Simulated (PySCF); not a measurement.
C₂H₆O, charge -1, doublet, at the geometry of the source list (a state made from the parent by changing its charge; the spin is typed, not shown lowest) (in this run its highest filled SCF level lies above zero, so its values depend strongly on the basis, on diffuse functions most of all); MP2/aug-pcseg-1 run with PySCF.

Here is a job for PySCF.
```python
from pyscf import gto, scf, mp

mol = gto.Mole()
mol.atom = '''
    C     1.16640000    0.05490000   -0.08030000
    O    -0.03540000    0.25290000   -0.77830000
    C    -1.17010000   -0.02840000   -0.00110000
    H     1.26910000   -0.98730000    0.24800000
    H     1.22750000    0.70680000    0.80050000
    H     1.97150000    0.29950000   -0.76960000
    H    -1.17600000   -1.07450000    0.33100000
    H    -2.03540000    0.15660000   -0.63370000
    H    -1.21760000    0.61960000    0.88340000
'''
mol.basis = 'aug-pcseg-1'
mol.charge = -1
mol.spin = 1
mol.verbose = 4
mol.build()

mf = scf.UHF(mol)
mf.kernel()

pt = mp.MP2(mf, frozen=3)
pt.kernel()
print('E(MP2) = %.10f' % pt.e_tot)
mf.analyze()
```

What the program printed (banner, timings and long lists left out):

```
PySCF version 2.14.0

[INPUT] verbose = 4
[INPUT] num. atoms = 9
[INPUT] num. electrons = 27
[INPUT] charge = -1
[INPUT] spin (= nelec alpha-beta = 2S) = 1
[INPUT] symmetry False subgroup None
[INPUT] Mole.unit = angstrom
[INPUT] Symbol           X                Y                Z      unit          X                Y                Z       unit  Magmom
[...]
nuclear repulsion = 84.1888614678707
number of shells = 21
number of NR pGTOs = 168
number of NR cGTOs = 123
basis = aug-pcseg-1
ecp = {}

******** <class 'pyscf.scf.uhf.UHF'> ********
method = UHF
initial guess = minao
damping factor = 0
level_shift factor = 0
DIIS = <class 'pyscf.scf.diis.CDIIS'>
diis_start_cycle = 1
diis_space = 8
diis_damp = 0
SCF conv_tol = 1e-09
SCF conv_tol_grad = None
SCF max_cycles = 50
direct_scf = True
direct_scf_tol = 1e-13
number electrons alpha = 14  beta = 13
Set gradient conv threshold to 3.16228e-05
init E= -154.306094079107

cycle= 1 E= -153.94950592906  delta_E= 0.357  |g|= 0.327  |ddm|= 15.4
cycle= 2 E= -153.992287737576  delta_E= -0.0428  |g|= 0.176  |ddm|= 1.67
cycle= 3 E= -154.00431449413  delta_E= -0.012  |g|= 0.0378  |ddm|= 0.969
cycle= 4 E= -154.005363286741  delta_E= -0.00105  |g|= 0.0086  |ddm|= 1.11
cycle= 5 E= -154.005522659265  delta_E= -0.000159  |g|= 0.00307  |ddm|= 0.716
cycle= 6 E= -154.005615508424  delta_E= -9.28e-05  |g|= 0.00188  |ddm|= 0.866
cycle= 7 E= -154.005684966603  delta_E= -6.95e-05  |g|= 0.00129  |ddm|= 1.05
cycle= 8 E= -154.00574441405  delta_E= -5.94e-05  |g|= 0.000602  |ddm|= 1.64
cycle= 9 E= -154.005757772594  delta_E= -1.34e-05  |g|= 0.000205  |ddm|= 0.993
cycle= 10 E= -154.005758702454  delta_E= -9.3e-07  |g|= 8.65e-05  |ddm|= 0.201
cycle= 11 E= -154.005758848343  delta_E= -1.46e-07  |g|= 2.47e-05  |ddm|= 0.111
cycle= 12 E= -154.005758851808  delta_E= -3.46e-09  |g|= 9.15e-06  |ddm|= 0.0148
cycle= 13 E= -154.005758852829  delta_E= -1.02e-09  |g|= 4.51e-06  |ddm|= 0.0101
cycle= 14 E= -154.005758852889  delta_E= -5.96e-11  |g|= 2.02e-06  |ddm|= 0.00187
Extra cycle  E= -154.005758852894  delta_E= -4.89e-12  |g|= 1.38e-06  |ddm|= 0.000218
converged SCF energy = -154.005758852894  <S^2> = 0.75015428  2S+1 = 2.0001543

******** <class 'pyscf.mp.ump2.UMP2'> ********
nocc = (np.int64(11), np.int64(10)), nmo = (120, 120)
frozen orbitals 3
E(UMP2) = -154.508653088693  E_corr = -0.502894235799466
E(SCS-UMP2) = -154.506272001962  E_corr = -0.500513149068072
E_corr(same-spin) = -0.118799923720715
E_corr(oppo-spin) = -0.38409431207875
E(MP2) = -154.5086530887
**** SCF Summaries ****
Total Energy =                        -154.005758852893791
Nuclear Repulsion Energy =              84.188861467870723
One-electron Energy =                 -379.148043754518767
Two-electron Energy =                  140.953423433754267
Two-electron Coulomb Energy =          161.750946968001244
DFT Exchange-Correlation Energy =      -20.797523534246977
**** MO energy ****
                             alpha | beta                alpha | beta
[...]
To work with the spin densities directly, `use mulliken_meta_spin()` only printing them here.

 ** Mulliken spin pop alpha/beta on meta-lowdin orthogonal AOs **
 ** Mulliken Spin Density (per AO)  **
spin_pop of  0 C 1s        0.00000
spin_pop of  0 C 2s        0.01240
spin_pop of  0 C 3s        0.00112
spin_pop of  0 C 4s        0.00350
spin_pop of  0 C 2px       0.00042
spin_pop of  0 C 2py      -0.00045
spin_pop of  0 C 2pz       0.00105
spin_pop of  0 C 3px       0.00165
spin_pop of  0 C 3py       0.00003
spin_pop of  0 C 3pz       0.00089
spin_pop of  0 C 4px       0.00568
spin_pop of  0 C 4py       0.00079
spin_pop of  0 C 4pz       0.00883
spin_pop of  0 C 3dxy      0.00001
spin_pop of  0 C 3dyz      0.00001
spin_pop of  0 C 3dz^2     0.00007
spin_pop of  0 C 3dxz     -0.00001
spin_pop of  0 C 3dx2-y2    0.00005
spin_pop of  0 C 4dxy      0.00001
spin_pop of  0 C 4dyz      0.00003
spin_pop of  0 C 4dz^2     0.00001
spin_pop of  0 C 4dxz      0.00019
spin_pop of  0 C 4dx2-y2    0.00012
[...]
spin_pop of  1 O 4dx2-y2   -0.00001
spin_pop of  2 C 1s        0.00000
spin_pop of  2 C 2s        0.01240
spin_pop of  2 C 3s        0.00112
spin_pop of  2 C 4s        0.00350
spin_pop of  2 C 2px       0.00020
spin_pop of  2 C 2py      -0.00040
spin_pop of  2 C 2pz       0.00121
spin_pop of  2 C 3px       0.00143
spin_pop of  2 C 3py       0.00009
spin_pop of  2 C 3pz       0.00106
spin_pop of  2 C 4px       0.00443
spin_pop of  2 C 4py       0.00111
spin_pop of  2 C 4pz       0.00976
spin_pop of  2 C 3dxy      0.00000
spin_pop of  2 C 3dyz      0.00001
spin_pop of  2 C 3dz^2     0.00007
spin_pop of  2 C 3dxz     -0.00001
spin_pop of  2 C 3dx2-y2    0.00005
spin_pop of  2 C 4dxy      0.00002
spin_pop of  2 C 4dyz      0.00005
spin_pop of  2 C 4dz^2     0.00002
spin_pop of  2 C 4dxz      0.00018
spin_pop of  2 C 4dx2-y2    0.00008
spin_pop of  3 H 1s        0.00859
spin_pop of  3 H 2s        0.07030
spin_pop of  3 H 3s        0.09345
spin_pop of  3 H 2px       0.00016
spin_pop of  3 H 2py       0.00075
spin_pop of  3 H 2pz       0.00022
spin_pop of  3 H 3px       0.00043
spin_pop of  3 H 3py       0.00191
spin_pop of  3 H 3pz       0.00066
spin_pop of  4 H 1s        0.00859
spin_pop of  4 H 2s        0.07032
spin_pop of  4 H 3s        0.09348
spin_pop of  4 H 2px       0.00014
spin_pop of  4 H 2py       0.00019
spin_pop of  4 H 2pz       0.00082
spin_pop of  4 H 3px       0.00037
spin_pop of  4 H 3py       0.00041
spin_pop of  4 H 3pz       0.00222
spin_pop of  5 H 1s        0.00762
spin_pop of  5 H 2s        0.03877
spin_pop of  5 H 3s        0.06153
spin_pop of  5 H 2px       0.00039
spin_pop of  5 H 2py      -0.00000
spin_pop of  5 H 2pz      -0.00001
spin_pop of  5 H 3px       0.00118
spin_pop of  5 H 3py      -0.00002
spin_pop of  5 H 3pz       0.00000
spin_pop of  6 H 1s        0.00859
spin_pop of  6 H 2s        0.07031
spin_pop of  6 H 3s        0.09346
spin_pop of  6 H 2px       0.00009
spin_pop of  6 H 2py       0.00080
spin_pop of  6 H 2pz       0.00025
spin_pop of  6 H 3px       0.00025
spin_pop of  6 H 3py       0.00203
spin_pop of  6 H 3pz       0.00073
spin_pop of  7 H 1s        0.00762
spin_pop of  7 H 2s        0.03877
spin_pop of  7 H 3s        0.06153
spin_pop of  7 H 2px       0.00039
spin_pop of  7 H 2py      -0.00000
spin_pop of  7 H 2pz      -0.00001
spin_pop of  7 H 3px       0.00119
spin_pop of  7 H 3py      -0.00002
spin_pop of  7 H 3pz      -0.00000
spin_pop of  8 H 1s        0.00859
spin_pop of  8 H 2s        0.07031
spin_pop of  8 H 3s        0.09347
spin_pop of  8 H 2px       0.00011
spin_pop of  8 H 2py       0.00016
spin_pop of  8 H 2pz       0.00086
spin_pop of  8 H 3px       0.00030
spin_pop of  8 H 3py       0.00036
spin_pop of  8 H 3pz       0.00234
 ** Mulliken Spin Density (per atom)  **
spin density of  0 C =      0.03639
spin density of  1 O =      0.00228
spin density of  2 C =      0.03639
spin density of  3 H =      0.17647
spin density of  4 H =      0.17653
spin density of  5 H =      0.10947
spin density of  6 H =      0.17649
spin density of  7 H =      0.10947
spin density of  8 H =      0.17651
 ** Mulliken pop alpha/beta on meta-lowdin orthogonal AOs **
 ** Mulliken pop       alpha | beta **
In total            14.00000 | 13.00000
 ** Mulliken atomic charges   ( Nelec_alpha | Nelec_beta ) **
charge of  0C =     -0.02982  (     3.03311      2.99671 )
charge of  1O =     -0.45525  (     4.22877      4.22648 )
charge of  2C =     -0.02981  (     3.03310      2.99671 )
charge of  3H =     -0.10912  (     0.64280      0.46632 )
charge of  4H =     -0.10917  (     0.64285      0.46632 )
charge of  5H =     -0.02426  (     0.56686      0.45740 )
charge of  6H =     -0.10916  (     0.64282      0.46633 )
charge of  7H =     -0.02426  (     0.56687      0.45740 )
charge of  8H =     -0.10915  (     0.64283      0.46632 )

WARN: System has nonzero charge -1; the dipole moment is origin-dependent.
Location of origin: [0. 0. 0.]

Dipole moment(X, Y, Z, Debye): -0.15389,  1.09806, -3.38300
```
